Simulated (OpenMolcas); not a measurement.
# A workflow on HS (SMILES [SH])

Wanted: the energy (ROHF/ANO-R0), then the energy (CASSCF(7,5)/ANO-R2), then the energy (CASPT2(7,5)/ANO-R2) of HS. 

The calculation is run with OpenMolcas 26.06.

## (1) The molecule

HS has 2 atoms, charge 0, and is taken as a doublet. As SMILES, `[SH]`. The coordinates come from a PBE0-D4/def2-TZVP relaxation.

Bond lengths: S1–H2 1.346 Å.

## (2) The energy at ROHF/ANO-R0 (sfX2C) (run 1)

mol.xyz

```xyz
2

S      0.574560    -0.187810     0.295460
H     -0.574560     0.187810    -0.295460
```

step1.input

```
&GATEWAY
  Coord=mol.xyz
  Basis=ANO-R0
  Group=NoSym

&SEWARD

&SCF
  UHF
  Spin=2
  PrOrbitals=0

&RASSCF
  FileOrb=$Project.UnaOrb
  Spin=2
  Nactel=1 0 0
  Inactive=8
  Ras2=1
  OutOrbitals=Canonical
  OrbListing=Nothing
```

On the command line:

```sh
$ export MOLCAS_MEM=1860
$ pymolcas step1.input > step1.log
```

What it wrote:

```text
--- Start Module: gateway ---
[...]
--- Stop Module: gateway /rc=_RC_ALL_IS_WELL_ ---
[...]
      Basis functions           10
[...]
--- Start Module: scf ---
[...]
       Convergence after   8 Iterations
[...]
::    Total SCF energy                               -399.0238363914
[...]
      Total spin, S                                     0.5011434053
[...]
--- Stop Module: scf /rc=_RC_ALL_IS_WELL_ ---
[...]
--- Start Module: rasscf ---
[...]
      Number of active orbitals                  1
[...]
      Spin quantum number                      0.5
[...]
      Active orbitals                            1
[...]
      Number of CSFs                             1
[...]
      Number of root(s) required                 1
[...]
      Convergence after  5 iterations
[...]
      printout of CI-coefficients larger than  0.05 for root  1
      energy=    -399.023382
      conf/sym  1     Coeff  Weight
             1  u   1.00000 1.00000
      Natural orbitals and occupation numbers for root  1
      sym 1:   1.000000
      ************************************************************************************************************************
      *                                                    Final results                                                     *
[...]
::    RASSCF root number  1 Total energy:   -399.02338150
[...]
      Total electronic charge=   17.000000
      Total            charge=   -0.000000
[...]
      Dipole Moment (debye):
      Origin of the operator (angstrom)=    0.5394   -0.1763    0.2774
                   X= -6.0064E-01               Y=  1.9634E-01               Z= -3.0887E-01           Total=  7.0336E-01
      Quadrupole Moment (debye*angstrom):
[...]
--- Stop Module: rasscf /rc=_RC_ALL_IS_WELL_ ---
[...]
```

Run time: 4.5 s. Hardware: 1 thread of AMD EPYC 7R43 (Zen 3), shared host; peak memory 0.41 GiB.

## (3) A single-point energy at CASSCF(7,5)/ANO-R2 (sfX2C, RICD fitting) (run 2)

mol.xyz is that of step 2.

step2.input

```
>>> EXPORT MOLCAS_PRINT=2

&GATEWAY
  Coord = mol.xyz
  Basis = ANO-R0
  Group = NoSym

&SEWARD

&RASSCF
  FileOrb = $CurrDir/step1.RasOrb
  Spin = 2
  Nactel = 7 0 0
  Inactive = 5
  Ras2 = 5
  OrbListing = Nothing
>>> COPY $Project.RunFile RUNFIL1
>>> COPY $Project.RasOrb INPORB

&GATEWAY
  Coord = mol.xyz
  Basis = ANO-R2
  Group = NoSym
  RICD

&SEWARD
>>> COPY $Project.RunFile RUNFIL2

&EXPBAS

&RASSCF
  FileOrb = $Project.ExpOrb
  Spin = 2
  Nactel = 7 0 0
  Inactive = 5
  Ras2 = 5
  OrbListing = Nothing
```

On the command line:

```sh
$ export MOLCAS_MEM=1860
$ pymolcas step2.input > step2.log
```

What it wrote:

```text
--- Start Module: gateway ---
[...]
--- Stop Module: gateway /rc=_RC_ALL_IS_WELL_ ---
[...]
      Basis functions           10
[...]
      Number of active orbitals                  5
[...]
      Spin quantum number                      0.5
[...]
      Active orbitals                            5
[...]
      Number of CSFs                            40
[...]
      Number of root(s) required                 1
[...]
      Convergence after  4 iterations
[...]
      printout of CI-coefficients larger than  0.05 for root  1
      energy=    -399.034890
      conf/sym  11111     Coeff  Weight
             1  222u0  -0.99337 0.98679
            22  202u2  -0.10053 0.01011
      Natural orbitals and occupation numbers for root  1
      sym 1:   1.998042   1.978359   1.999067   1.000000   0.024532
      ************************************************************************************************************************
      *                                                    Final results                                                     *
[...]
::    RASSCF root number  1 Total energy:   -399.03488950
[...]
      Basis functions           53
[...]
--- Start Module: expbas ---
[...]
--- Stop Module: expbas /rc=_RC_ALL_IS_WELL_ ---
--- Start Module: rasscf ---
[...]
      Convergence after 16 iterations
[...]
      Natural orbitals and occupation numbers for root  1
      sym 1:   1.996047   1.976571   1.999565   1.000000   0.027817
      ************************************************************************************************************************
      *                                                    Final results                                                     *
[...]
::    RASSCF root number  1 Total energy:   -399.20495634
[...]
      Total electronic charge=   17.000000
      Total            charge=   -0.000000
[...]
      Dipole Moment (debye):
      Origin of the operator (angstrom)=    0.5394   -0.1763    0.2774
                   X= -7.3135E-01               Y=  2.3906E-01               Z= -3.7609E-01           Total=  8.5643E-01
      Quadrupole Moment (debye*angstrom):
[...]
--- Stop Module: rasscf /rc=_RC_ALL_IS_WELL_ ---
[...]
```

Run time: 9.3 s. Hardware: 1 thread of AMD EPYC 7R43 (Zen 3), shared host; peak memory 0.41 GiB.

## (4) A single-point energy at CASPT2(7,5)/ANO-R2 (sfX2C, RICD fitting, ipea shift 0.25 Eh, pt2 variant SS) (run 3)

mol.xyz is that of step 3.

step3.input

```
* HS CASPT2

&GATEWAY
  Coord = mol.xyz
  Basis = ANO-R2
  Group = NoSym
  RICD

&SEWARD

&RASSCF
  FileOrb = $CurrDir/step2.RasOrb
  Spin = 2
  Nactel = 7 0 0
  Inactive = 5
  Ras2 = 5
  OrbListing = Nothing

&CASPT2
  Imaginary = 0.2
```

On the command line:

```sh
$ export MOLCAS_MEM=1860
$ pymolcas step3.input > step3.log
```

What it wrote:

```text
--- Start Module: gateway ---
[...]
--- Stop Module: gateway /rc=_RC_ALL_IS_WELL_ ---
[...]
      Basis functions           53
[...]
--- Start Module: rasscf ---
[...]
      Number of active orbitals                  5
[...]
      Spin quantum number                      0.5
[...]
      Active orbitals                            5
[...]
      Number of CSFs                            40
[...]
      Number of root(s) required                 1
[...]
      Convergence after  4 iterations
[...]
      printout of CI-coefficients larger than  0.05 for root  1
      energy=    -399.204956
      conf/sym  11111     Coeff  Weight
             1  222u0  -0.99223 0.98453
            22  202u2  -0.10736 0.01153
      Natural orbitals and occupation numbers for root  1
      sym 1:   1.996046   1.976571   1.999565   1.000000   0.027817
      ************************************************************************************************************************
      *                                                    Final results                                                     *
[...]
::    RASSCF root number  1 Total energy:   -399.20495634
[...]
      Total electronic charge=   17.000000
      Total            charge=   -0.000000
[...]
      Dipole Moment (debye):
      Origin of the operator (angstrom)=    0.5394   -0.1763    0.2774
                   X= -7.3135E-01               Y=  2.3906E-01               Z= -3.7609E-01           Total=  8.5643E-01
      Quadrupole Moment (debye*angstrom):
[...]
--- Stop Module: rasscf /rc=_RC_ALL_IS_WELL_ ---
[...]
--- Start Module: caspt2 ---
[...]
      E2 (Variational):          -0.1421759570
      Total energy:            -399.3471322997
[...]
      Reference weight:           0.94523
[...]
::    CASPT2 Root  1     Total energy:   -399.34713230
[...]
--- Stop Module: caspt2 /rc=_RC_ALL_IS_WELL_ ---
[...]
```

It took 6 s on 1 thread of AMD EPYC 7R43 (Zen 3), shared host; peak memory 0.077 GiB.

## (5) What came out

| quantity | value |
| --- | --- |
| run 1, ROHF/ANO-R0: total energy | -399.02338 Eh |
| run 1, ROHF/ANO-R0: dipole moment | 0.70 D |
| run 2, CASSCF(7,5)/ANO-R2: total energy | -399.20496 Eh |
| run 2, CASSCF(7,5)/ANO-R2: dipole moment (CASSCF density) | 0.86 D |
| run 3, CASPT2(7,5)/ANO-R2: total energy | -399.34713 Eh |
| run 3, CASPT2(7,5)/ANO-R2: dipole moment (CASSCF density) | 0.86 D |
